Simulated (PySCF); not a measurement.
Isomers of C4H6Cl2, one GFN2-xTB conformer each. Single-point energies are computed at PBE0/pcSseg-1 (PySCF, gas phase, no added dispersion term), electronic only.

```tsv
SMILES	GFN2-xTB relative energy (kJ/mol)
C/C(=C/Cl)CCl	0.0
ClC(Cl)C1CC1	9.8
C/C=C/C(Cl)Cl	19.8
C=C(Cl)CCCl	9.0
C/C=C(/Cl)CCl	4.3
ClC[C@@H]1C[C@@H]1Cl	9.1
```

Conformers: `[CH3:1]/[C:2](=[CH:3]/[Cl:4])[CH2:5][Cl:6]` with C1–C2–C5–Cl6 -72°; `[Cl:1][CH:2]([Cl:3])[CH:4]1[CH2:5][CH2:6]1` with Cl1–C2–C4–C5 -85°; `[CH3:1]/[CH:2]=[CH:3]/[CH:4]([Cl:5])[Cl:6]` with C2–C3–C4–Cl5 -120°; `[CH2:1]=[C:2]([Cl:3])[CH2:4][CH2:5][Cl:6]` with C1–C2–C4–C5 -109°, C2–C4–C5–Cl6 65°; `[CH3:1]/[CH:2]=[C:3](/[Cl:4])[CH2:5][Cl:6]` with C2–C3–C5–Cl6 74°; `[Cl:1][CH2:2][C@@H:3]1[CH2:4][C@@H:5]1[Cl:6]` with Cl1–C2–C3–C4 -82°.

Problem. What does PBE0/pcSseg-1 give for the same structures?

Solution. 
| SMILES | PBE0/pcSseg-1 E (Eh) | PBE0/pcSseg-1 (kJ/mol) | GFN2-xTB (kJ/mol) | point group |
| --- | --- | --- | --- | --- |
| C/C(=C/Cl)CCl | -1075.86783 | 0.0 | 0.0 | C1 |
| C=C(Cl)CCCl | -1075.86581 | 5.3 | 9.0 | C1 |
| C/C=C(/Cl)CCl | -1075.86400 | 10.1 | 4.3 | C1 |
| C/C=C/C(Cl)Cl | -1075.86321 | 12.1 | 19.8 | Cs |
| ClC[C@@H]1C[C@@H]1Cl | -1075.85813 | 25.5 | 9.1 | C1 |
| ClC(Cl)C1CC1 | -1075.85724 | 27.8 | 9.8 | Cs |

Both levels put the same isomer lowest; measured from each level's own lowest isomer, the values differ by up to 18.0 kJ/mol (ClC(Cl)C1CC1: 9.8 against 27.8). As drawn, the lowest has a C=C bond outside aromatic rings, which the highest lacks; the highest has a three-membered ring, which the lowest lacks. Neighbours about 10 kJ/mol apart or less (C/C(=C/Cl)CCl and C=C(Cl)CCCl; C=C(Cl)CCCl and C/C=C(/Cl)CCl; C/C=C(/Cl)CCl and C/C=C/C(Cl)Cl; ClC[C@@H]1C[C@@H]1Cl and ClC(Cl)C1CC1) can change places with a better method, another conformer or zero-point energy.

Problem. Which frontier levels, dipoles and rotational constants go with these structures?

Solution. 
```csv
SMILES,"HOMO (eV, PBE0/pcSseg-1)",LUMO (eV),dipole (D),"A, B, C (MHz)"
C/C(=C/Cl)CCl,-7.38,-0.67,2.38,"3207, 1384, 1042"
C=C(Cl)CCCl,-7.51,-0.20,1.89,"3817, 1305, 1196"
C/C=C(/Cl)CCl,-7.26,-0.77,2.33,"2579, 1688, 1108"
C/C=C/C(Cl)Cl,-7.79,-0.52,2.98,"3103, 1300, 964.0"
ClC[C@@H]1C[C@@H]1Cl,-8.04,0.67,1.80,"5384, 1093, 980.3"
ClC(Cl)C1CC1,-8.40,0.12,2.57,"2833, 1872, 1187"
```

Timing: 6 timed runs behind this (PBE0/pcSseg-1 NMR shielding; inputs of 12 atoms) needed 13 to 35 s of wall time each (median 19 s), on one thread of various Intel Xeon processors (where recorded). Some hosts were shared, so the times are rough.
